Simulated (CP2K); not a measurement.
**C2H3NO (Nitrosoethylene): r2SCAN/TZV2P-MOLOPT-SCAN-GTH (core potential)**

What is the energy change on altering one bond length of C2H3NO (Nitrosoethylene) at r2SCAN/TZV2P-MOLOPT-SCAN-GTH (core potential)? 

The calculation is run with CP2K 2026.2.

**1. The system as given**

C2H3NO: 7 atoms, total charge 0, spin state singlet. As SMILES, `C=CN=O`. Geometry: relaxed at PBE0-D4/def2-TZVP. This is one conformer, not always the lowest.

Bond lengths: C1–C2 1.328 Å, C2–N3 1.420 Å, N3–O4 1.204 Å, C1–H5 1.082 Å, C1–H6 1.084 Å, C2–H7 1.088 Å. Angles: C1–C2–N3 116.9°, C2–N3–O4 113.9°, C1–C2–H7 125.8°, N3–C2–H7 117.3°, C2–C1–H5 122.0°, C2–C1–H6 119.3°, H5–C1–H6 118.6°.

**2. The energy at r2SCAN/TZV2P-MOLOPT-SCAN-GTH (core potential)**

Input file gas.inp:

```
&GLOBAL
    PROJECT gas
    RUN_TYPE ENERGY
    PRINT_LEVEL MEDIUM
&END

&FORCE_EVAL
    METHOD Quickstep
    &DFT
        BASIS_SET_FILE_NAME BASIS_MOLOPT_UZH
        POTENTIAL_FILE_NAME POTENTIAL_UZH
        &QS
            METHOD GPW
            EPS_DEFAULT 1.0E-10
        &END
        ! real-space grids
        &MGRID
            CUTOFF 550
            REL_CUTOFF 50
            NGRIDS 4
        &END
        ! isolated system
        &POISSON
            PERIODIC NONE
            POISSON_SOLVER MULTIPOLE
        &END
        &SCF
            SCF_GUESS ATOMIC
            EPS_SCF 1.0E-06
            MAX_SCF 100
            ADDED_MOS 3
            &DIAGONALIZATION
                ALGORITHM STANDARD
            &END
            &MIXING
                METHOD DIRECT_P_MIXING
                ALPHA 0.4
            &END
        &END
        ! exchange and correlation
        &XC
            &XC_FUNCTIONAL
                &MGGA_X_R2SCAN
                &END
                &MGGA_C_R2SCAN
                &END
            &END
        &END
        ! extra output
        &PRINT
            &MOMENTS
                PERIODIC F
                REFERENCE COM
                MAX_MOMENT 1
            &END
            &MO ON
                ENERGIES T
                OCCUPATION_NUMBERS T
                NDIGITS 6
                &EACH
                    QS_SCF 0
                &END
                ADD_LAST NUMERIC
            &END
            &HIRSHFELD OFF
            &END
        &END
    &END
    ! atoms, cell and kinds
    &SUBSYS
        ! vacuum box
        &CELL
            ABC 7.8 11.3 9.8
            PERIODIC NONE
        &END
        &COORD
            SCALED T
            C    0.51123782   0.60235575   0.46282551
            C    0.48851987   0.50490708   0.53645714
            N    0.51826603   0.39517434   0.46995918
            O    0.49564551   0.31016637   0.54181327
            H    0.49153910   0.68983363   0.50501633
            H    0.55074295   0.59459646   0.35711020
            H    0.44925705   0.50181504   0.64288980
        &END
        &KIND C
            BASIS_SET TZV2P-MOLOPT-SCAN-GTH-q4
            POTENTIAL GTH-SCAN-q4
        &END
        &KIND N
            BASIS_SET TZV2P-MOLOPT-SCAN-GTH-q5
            POTENTIAL GTH-SCAN-q5
        &END
        &KIND O
            BASIS_SET TZV2P-MOLOPT-SCAN-GTH-q6
            POTENTIAL GTH-SCAN-q6
        &END
        &KIND H
            BASIS_SET TZV2P-MOLOPT-SCAN-GTH-q1
            POTENTIAL GTH-SCAN-q1
        &END
    &END
&END
```

Launch:

```console
OMP_NUM_THREADS=1 cp2k.psmp -i gas.inp -o gas.out
```

What it wrote, shortened:

```text
CP2K| version string:                                       CP2K version 2026.2
[...]
 GLOBAL| Method name                                                        CP2K
[...]
 GLOBAL| Run type                                                         ENERGY
[...]
 DFT| Spin restricted Kohn-Sham (RKS) calculation                            RKS
 DFT| Multiplicity                                                             1
[...]
 DFT| Charge                                                                   0
[...]
 FUNCTIONAL| MGGA_X_R2SCAN:
[...]
 FUNCTIONAL| MGGA_C_R2SCAN:
[...]
 QS| Method:                                                                 GPW
[...]
 QS| Density cutoff [a.u.]:                                                275.0
[...]
 QS| Relative density cutoff [a.u.]:                                        25.0
[...]
                             - Atoms:                                          7
[...]
                             - Spherical basis functions:                    158
[...]
 Number of electrons:                                                         22
[...]
     1 P_Mix/Diag. 0.40E+00    2.6     0.96147698       -38.7230049895 -3.87E+01
[...]
    18 DIIS/Diag.  0.11E-05    3.2     0.00000097       -38.9569434780  1.28E-11
  *** SCF run converged in    18 steps ***
[...]
  Overlap energy of the core charge distribution:               0.00000165755790
  Self energy of the core charge distribution:                -98.18443666906458
  Core Hamiltonian energy:                                     28.74078130654992
  Hartree energy:                                              40.91057985151944
  Exchange-correlation energy:                                -10.42386962456418
  Total energy:                                               -38.95694347800150
[...]
                     Mulliken Population Analysis
 #  Atom  Element  Kind  Atomic population                           Net charge
       1     C        1          3.991131                              0.008869
       2     C        1          3.983584                              0.016416
       3     N        2          4.907496                              0.092504
       4     O        3          6.294089                             -0.294089
       5     H        4          0.935086                              0.064914
       6     H        4          0.935807                              0.064193
       7     H        4          0.952807                              0.047193
 # Total charge                             22.000000                 -0.000000
[...]
  Dipole moment [Debye]
    X= -0.1925562E+00 Y=  0.3295149E+01 Z=  0.2819482E+00  Total=      3.3127900
 ENERGY| Total FORCE_EVAL ( QS ) energy [hartree]            -38.956943478001499
[...]
```

Run time: 59 s. Hardware: 1 thread of Arm Neoverse V1, shared host; peak memory 1.2 GiB.

**3. The distorted shape**

Input file molecule.inp:

```
&FORCE_EVAL
  METHOD Quickstep
  &DFT
    BASIS_SET_FILE_NAME BASIS_MOLOPT_UZH
    POTENTIAL_FILE_NAME POTENTIAL_UZH
    &QS
      METHOD GPW
      EPS_DEFAULT 1.0E-10
    &END
    &MGRID
      CUTOFF 550
      REL_CUTOFF 50
      NGRIDS 4
    &END
    &POISSON
      PERIODIC NONE
      POISSON_SOLVER MULTIPOLE
    &END
    &SCF
      SCF_GUESS ATOMIC
      EPS_SCF 1.0E-06
      MAX_SCF 100
      ADDED_MOS 5
      &DIAGONALIZATION
        ALGORITHM STANDARD
      &END
      &MIXING
        METHOD DIRECT_P_MIXING
        ALPHA 0.4
      &END
    &END
    &XC
      &XC_FUNCTIONAL
        &MGGA_X_R2SCAN
        &END
        &MGGA_C_R2SCAN
        &END
      &END
    &END
    &PRINT
      &MOMENTS
        PERIODIC F
        REFERENCE COM
        MAX_MOMENT 1
      &END
      &MO ON
        ENERGIES T
        OCCUPATION_NUMBERS T
        NDIGITS 6
        &EACH
          QS_SCF 0
        &END
        ADD_LAST NUMERIC
      &END
      &HIRSHFELD OFF
      &END
    &END
  &END
  &SUBSYS
    &CELL
      ABC 7.8 11.8 9.8
      PERIODIC NONE
    &END
    &COORD
      C      0.158679     0.502777    -0.593555
      C     -0.018521    -0.598393     0.128035
      N      0.213499    -1.838373    -0.523645
      O      0.037059    -2.798963     0.180525
      H     -0.071800     1.985550     0.026660
      H      0.466819     0.415097    -1.629565
      H     -0.324771    -0.633333     1.171075
    &END
    &TOPOLOGY
      &CENTER_COORDINATES
      &END
    &END
    &KIND C
      BASIS_SET TZV2P-MOLOPT-SCAN-GTH-q4
      POTENTIAL GTH-SCAN-q4
    &END
    &KIND N
      BASIS_SET TZV2P-MOLOPT-SCAN-GTH-q5
      POTENTIAL GTH-SCAN-q5
    &END
    &KIND O
      BASIS_SET TZV2P-MOLOPT-SCAN-GTH-q6
      POTENTIAL GTH-SCAN-q6
    &END
    &KIND H
      BASIS_SET TZV2P-MOLOPT-SCAN-GTH-q1
      POTENTIAL GTH-SCAN-q1
    &END
  &END
&END
&GLOBAL
  PROJECT_NAME molecule
  RUN_TYPE ENERGY
  PRINT_LEVEL MEDIUM
&END
```

Launch:

```console
OMP_NUM_THREADS=1 cp2k.psmp molecule.inp > molecule.out
```

What it wrote, shortened:

```text
CP2K| version string:                                       CP2K version 2026.2
[...]
 GLOBAL| Method name                                                        CP2K
[...]
 GLOBAL| Run type                                                         ENERGY
[...]
 DFT| Spin restricted Kohn-Sham (RKS) calculation                            RKS
 DFT| Multiplicity                                                             1
[...]
 DFT| Charge                                                                   0
[...]
 FUNCTIONAL| MGGA_X_R2SCAN:
[...]
 FUNCTIONAL| MGGA_C_R2SCAN:
[...]
 QS| Method:                                                                 GPW
[...]
 QS| Density cutoff [a.u.]:                                                275.0
[...]
 QS| Relative density cutoff [a.u.]:                                        25.0
[...]
                             - Atoms:                                          7
[...]
                             - Spherical basis functions:                    158
[...]
 Number of electrons:                                                         22
[...]
     1 P_Mix/Diag. 0.40E+00    3.1     1.13247500       -38.6413285694 -3.86E+01
[...]
    19 DIIS/Diag.  0.10E-05    3.6     0.00000055       -38.8776292731  1.64E-11
  *** SCF run converged in    19 steps ***
[...]
  Overlap energy of the core charge distribution:               0.00000134112038
  Self energy of the core charge distribution:                -98.18443666906458
  Core Hamiltonian energy:                                     28.40820504620850
  Hartree energy:                                              41.18570252222776
  Exchange-correlation energy:                                -10.28710151363108
  Total energy:                                               -38.87762927313902
[...]
  Dipole moment [Debye]
    X= -0.1755838E+00 Y=  0.3005042E+01 Z=  0.2576534E+00  Total=      3.0211743
 ENERGY| Total FORCE_EVAL ( QS ) energy [hartree]            -38.877629273139021
[...]
```

It took 73 s on 1 thread of Arm Neoverse V1, shared host; peak memory 1.3 GiB.

**4. Results**

At r2SCAN/TZV2P-MOLOPT-SCAN-GTH (core potential):

| quantity | value |
| --- | --- |
| first shape: total energy | -38.95694 Eh |
| first shape: dipole moment | 3.31 D |
| first shape: HOMO energy | -5.23 eV |
| first shape: LUMO energy | -3.76 eV |
| first shape: HOMO–LUMO gap | 1.46 eV |
| distorted shape: total energy | -38.87763 Eh |
| distorted shape: dipole moment | 3.02 D |
| distorted shape: HOMO energy | -5.35 eV |
| distorted shape: LUMO energy | -3.84 eV |
| distorted shape: HOMO–LUMO gap | 1.51 eV |
| energy change with the C1–H5 bond stretched from 1.082 to 1.624 Å | 2.158 eV |

In words: One bond (distorted shape) is far stretched, which a spin-restricted single reference describes badly; a broken-symmetry solution may lie lower. With the C1–H5 bond stretched from 1.082 to 1.624 Å the energy rises by 2.16 eV (208 kJ/mol). The first shape isn't relaxed at this level, so the change isn't measured from a minimum. A restricted reference can't describe the breaking bond well at this length.
